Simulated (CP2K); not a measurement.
# doublet [C4H4]+ at 4 levels

Aim: a comparison of 4 runs (AM1, DFTB2-UFF, PM3, PM6) of doublet [C4H4]+. 

The calculation is run with CP2K 2026.2.

## 1. Starting point

The species is [C4H4]+ (8 atoms), meant as a doublet with charge +1. SMILES of the parent species: `C#CC=C`. The shape is that of a PBE0-D4/def2-TZVP optimisation. That shape belongs to the parent species and isn't relaxed for this state.

Bond lengths: C1–C2 1.203 Å, C2–C3 1.418 Å, C3–C4 1.332 Å, C1–H5 1.064 Å, C3–H6 1.087 Å, C4–H7 1.083 Å, C4–H8 1.083 Å. Angles: C1–C2–C3 178.4°, C2–C3–C4 124.2°, C2–C1–H5 179.5°, C2–C3–H6 116.0°, C4–C3–H6 119.8°, C3–C4–H7 120.7°, C3–C4–H8 121.4°, H7–C4–H8 117.8°.

## 2. The energy at AM1 (run 1)

The input, job.inp:

```
&FORCE_EVAL
  METHOD Quickstep
  &DFT
    CHARGE 1
    MULTIPLICITY 2
    UNRESTRICTED_KOHN_SHAM T
    &QS
      METHOD AM1
      EPS_DEFAULT 1.0E-10
      &SE
        &COULOMB
          CUTOFF [angstrom] 50
          RC_RANGE [angstrom] 0
        &END COULOMB
        &EXCHANGE
          CUTOFF [angstrom] 50
          RC_RANGE [angstrom] 0
        &END EXCHANGE
      &END SE
    &END QS
    # isolated system
    &POISSON
      PERIODIC NONE
      POISSON_SOLVER ANALYTIC
    &END POISSON
    # SCF settings
    &SCF
      SCF_GUESS ATOMIC
      EPS_SCF 1.0E-06
      MAX_SCF 50
      &OT
        MINIMIZER DIIS
        PRECONDITIONER FULL_ALL
      &END OT
      &OUTER_SCF
        EPS_SCF 1.0E-06
        MAX_SCF 5
      &END OUTER_SCF
    &END SCF
    &PRINT
      &MOMENTS
        PERIODIC F
        REFERENCE COM
        MAX_MOMENT 1
      &END MOMENTS
      &MO_CUBES
        NLUMO 1
        NHOMO -1
        WRITE_CUBE F
      &END MO_CUBES
      &HIRSHFELD OFF
      &END HIRSHFELD
    &END PRINT
  &END DFT
  # atoms, cell and kinds
  &SUBSYS
    # vacuum box
    &CELL
      ABC 13.1 14.2 12.4
      PERIODIC NONE
    &END CELL
    &COORD
      SCALED T
      C    0.43109656   0.60065070   0.44513831
      C    0.48812328   0.54824225   0.49185121
      C    0.55695305   0.48866620   0.54782137
      C    0.54858053   0.39526620   0.55225685
      H    0.38026756   0.64649507   0.40360282
      H    0.61973244   0.52357606   0.58890040
      H    0.60369427   0.35350493   0.59639718
      H    0.48683473   0.35855141   0.51213266
    &END COORD
  &END SUBSYS
&END FORCE_EVAL
&GLOBAL
  PROJECT job
  RUN_TYPE ENERGY
  PRINT_LEVEL MEDIUM
&END GLOBAL
```

Run with:

```bash
$ OMP_NUM_THREADS=1 cp2k.psmp -i job.inp > job.out 2>&1
```

What it wrote:

```text
CP2K| version string:                                       CP2K version 2026.2
[...]
 GLOBAL| Method name                                                        CP2K
[...]
 GLOBAL| Run type                                                         ENERGY
[...]
                             - Atoms:                                          8
[...]
                             - Spherical basis functions:                     20
[...]
 Number of electrons:                                                         10
[...]
     1 OT DIIS     0.15E+00    0.0     0.23710202       -15.8631254516 -1.59E+01
[...]
    21 OT DIIS     0.15E+00    0.0     0.00000076       -20.3988780205 -7.57E-10
  *** SCF run converged in    21 steps ***
  Core-core repulsion energy [eV]:                           1059.22074586028725
  Core Hamiltonian energy [eV]:                              -833.73806772982505
  Two-electron integral energy [eV]:                        -1561.12875638084984
  Electronic energy [eV]:                                   -1614.30244592024997
  Total energy [eV]:                                         -555.08170005996271
  Atomic reference energy [eV]:                               567.52827426564261
  Heat of formation [kcal/mol]:                               287.02484255428783
[...]
 SE_DIPOLE| Moment [Debye]         -0.08400938       0.82760205      -0.13772563
 SE_DIPOLE| Derivative [a.u.]       0.00000000       0.00000000       0.00000000
 *** WARNING in qs_scf_post_se.F:140 :: Printing of MO cube files not ***
 *** implemented for Semi-Empirical method.                           ***
 ENERGY| Total FORCE_EVAL ( QS ) energy [hartree]            -20.398878020539247
[...]
```

Run time: 1.4 s. Hardware: 1 thread of Arm Neoverse V1, shared host.

## 3. The energy at DFTB2-UFF (run 2)

The input, qs.inp:

```
&GLOBAL
  PROJECT qs
  RUN_TYPE ENERGY
  PRINT_LEVEL MEDIUM
&END GLOBAL
&FORCE_EVAL
  METHOD Quickstep
  &DFT
    CHARGE 1
    MULTIPLICITY 2
    SPIN_POLARIZED T
    # Quickstep
    &QS
      METHOD DFTB
      EPS_DEFAULT 1.0E-10
      &DFTB
        SELF_CONSISTENT T
        DISPERSION T
        &PARAMETER
          PARAM_FILE_PATH DFTB/scc
          PARAM_FILE_NAME scc_parameter
          UFF_FORCE_FIELD uff_table
        &END PARAMETER
      &END DFTB
    &END QS
    &POISSON
      PERIODIC NONE
      POISSON_SOLVER ANALYTIC
    &END POISSON
    # self-consistent field
    &SCF
      SCF_GUESS ATOMIC
      EPS_SCF 1.0E-06
      MAX_SCF 50
      &OT ON
        MINIMIZER DIIS
        PRECONDITIONER FULL_SINGLE_INVERSE
      &END OT
      &OUTER_SCF
        EPS_SCF 1.0E-06
        MAX_SCF 10
      &END OUTER_SCF
    &END SCF
    # extra output
    &PRINT
      &MOMENTS
        PERIODIC F
        REFERENCE COM
        MAX_MOMENT 1
      &END MOMENTS
      &MO_CUBES
        NLUMO 3
        NHOMO -1
        WRITE_CUBE F
      &END MO_CUBES
      &HIRSHFELD OFF
      &END HIRSHFELD
    &END PRINT
  &END DFT
  # structure
  &SUBSYS
    &CELL
      ABC [angstrom] 15.1 16.2 14.4
      PERIODIC NONE
    &END CELL
    &COORD
      C      6.647365     9.529240     6.519715
      C      7.394415     8.785040     7.098955
      C      8.296085     7.939060     7.792985
      C      8.186405     6.612780     7.847985
      H      5.981505    10.180230     6.004675
      H      9.118495     8.434780     8.302365
      H      8.908395     6.019770     8.395325
      H      7.377535     6.091430     7.350445
    &END COORD
  &END SUBSYS
&END FORCE_EVAL
```

Run with:

```bash
$ OMP_NUM_THREADS=1 cp2k.psmp -i qs.inp > qs.out 2>&1
```

What it wrote:

```text
CP2K| version string:                                       CP2K version 2026.2
[...]
 GLOBAL| Method name                                                        CP2K
[...]
 GLOBAL| Run type                                                         ENERGY
[...]
                             - Atoms:                                          8
[...]
                             - Spherical basis functions:                     20
[...]
 Number of electrons:                                                         10
[...]
     1 OT DIIS     0.80E-01    0.0     0.14613800        -5.7067559649 -5.71E+00
[...]
     8 OT DIIS     0.80E-01    0.0     0.00000073        -7.8756360407 -1.51E-10
  *** SCF run converged in     8 steps ***
[...]
 TB_DIPOLE| Moment [Debye]         -0.08546368      -0.45194381      -0.01382775
 TB_DIPOLE| Derivative [a.u.]       0.00000000       0.00000000       0.00000000
 *** WARNING in qs_scf_post_tb.F:608 :: Printing of MO cube files not ***
 *** implemented for TB methods.                                      ***
 ENERGY| Total FORCE_EVAL ( QS ) energy [hartree]             -7.875636040668286
[...]
```

It took 1.1 s on 1 thread of Arm Neoverse V1, shared host.

Run 3 isn't shown in full; the table further down has it.

## 4. The energy at PM6 (run 4)

The input, molecule.xyz:

```xyz
8

C     -1.091410     1.580200    -0.894340
C     -0.344360     0.836000    -0.315100
C      0.557310    -0.009980     0.378930
C      0.447630    -1.336260     0.433930
H     -1.757270     2.231190    -1.409380
H      1.379720     0.485740     0.888310
H      1.169620    -1.929270     0.981270
H     -0.361240    -1.857610    -0.063610
```

The input, calc.inp:

```
&FORCE_EVAL
    METHOD QUICKSTEP
    &DFT
        CHARGE 1
        MULTIPLICITY 2
        UNRESTRICTED_KOHN_SHAM T
        &QS
            METHOD PM6
            EPS_DEFAULT 1.0E-10
            &SE
                &COULOMB
                    CUTOFF [angstrom] 50
                    RC_RANGE [angstrom] 0
                &END COULOMB
                &EXCHANGE
                    CUTOFF [angstrom] 50
                    RC_RANGE [angstrom] 0
                &END EXCHANGE
            &END SE
        &END QS
        &POISSON
            PERIODIC NONE
            POISSON_SOLVER ANALYTIC
        &END POISSON
        &SCF
            SCF_GUESS ATOMIC
            EPS_SCF 1.0E-07
            MAX_SCF 100
            &DIAGONALIZATION
                ALGORITHM STANDARD
            &END DIAGONALIZATION
            &MIXING
                METHOD DIRECT_P_MIXING
                ALPHA 0.4
            &END MIXING
        &END SCF
        &PRINT
            &MOMENTS
                PERIODIC F
                REFERENCE COM
                MAX_MOMENT 1
            &END MOMENTS
            &MO ON
                ENERGIES T
                OCCUPATION_NUMBERS T
                NDIGITS 6
                &EACH
                    QS_SCF 0
                &END EACH
                ADD_LAST NUMERIC
            &END MO
            &HIRSHFELD OFF
            &END HIRSHFELD
        &END PRINT
    &END DFT
    &SUBSYS
        &CELL
            ABC [angstrom] 19.1 20.2 18.4
            PERIODIC NONE
        &END CELL
        &TOPOLOGY
            COORD_FILE_NAME molecule.xyz
            COORD_FILE_FORMAT XYZ
            &CENTER_COORDINATES
            &END CENTER_COORDINATES
        &END TOPOLOGY
    &END SUBSYS
&END FORCE_EVAL

&GLOBAL
    PROJECT calc
    RUN_TYPE ENERGY
    PRINT_LEVEL MEDIUM
&END GLOBAL
```

Run with:

```bash
$ OMP_NUM_THREADS=1 cp2k.psmp -i calc.inp > calc.out 2>&1
```

What it wrote:

```text
CP2K| version string:                                       CP2K version 2026.2
[...]
 GLOBAL| Method name                                                        CP2K
[...]
 GLOBAL| Run type                                                         ENERGY
[...]
                             - Atoms:                                          8
[...]
                             - Spherical basis functions:                     20
[...]
 Number of electrons:                                                         10
[...]
     1 P_Mix/Diag. 0.40E+00    0.0     0.34288935       -13.5094838875 -1.35E+01
[...]
    31 DIIS/Diag.  0.86E-07    0.0     0.00000010       -19.5615299870 -8.17E-14
  *** SCF run converged in    31 steps ***
  Core-core repulsion energy [eV]:                           1093.43620740471238
  Core Hamiltonian energy [eV]:                              -826.64071378663380
  Two-electron integral energy [eV]:                        -1598.18358982963400
  Electronic energy [eV]:                                   -1625.73250870145080
  Total energy [eV]:                                         -532.29630129673842
  Atomic reference energy [eV]:                               544.47354226564255
  Heat of formation [kcal/mol]:                               280.81387007280517
[...]
 SE_DIPOLE| Moment [Debye]         -0.06782366       0.71562941      -0.11581854
 SE_DIPOLE| Derivative [a.u.]       0.00000000       0.00000000       0.00000000
 ENERGY| Total FORCE_EVAL ( QS ) energy [hartree]            -19.561529986961219
[...]
```

Wall time 0.3 s (1 thread of Arm Neoverse V1, shared host).

## 5. The series

```tsv
run	level	cell	vacuum round the molecule	energy (Eh)	heat of formation (kcal/mol)	wall time
1	AM1	(13.1, 14.2, 12.4)	5	-20.398878	287.0	1.4 s
2	DFTB2-UFF	(15.1, 16.2, 14.4)	6	-7.875636	–	1.1 s
3	PM3	(19.1, 20.2, 18.4)	8	-19.234031	288.4	0.3 s
4	PM6	(19.1, 20.2, 18.4)	8	-19.561530	280.8	0.3 s
```

## 6. Results

| quantity | value |
| --- | --- |
| run 4: total energy | -19.56153 Eh |
| run 4: HOMO energy (highest over α and β) | -16.94 eV |
| run 4: heat of formation | 280.8 kcal/mol |

Force-field and semi-empirical energies have zeros of their own, so their totals don't compare. All runs together took 3.1 s, the longest 1.4 s.
